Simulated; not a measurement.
System: hcp Re. Method: PBE (PAW).

Numerical settings: plane-wave cutoff 520 eV, 16×16×10 k mesh (along the axes of the cell as run), Fermi–Dirac smearing 0.1 eV, perturbation theory, force constants from a 4×4×2 q mesh, no spin polarisation, scalar-relativistic PAW data made under PBE.

Problem. Estimate the zero-point energy that the calculation returns.

Solution. 
* **zero-point energy**: 0.025 eV/atom

Spin–orbit coupling is not included.

Cost on a shared machine: about 17 core-minutes (a rough figure).
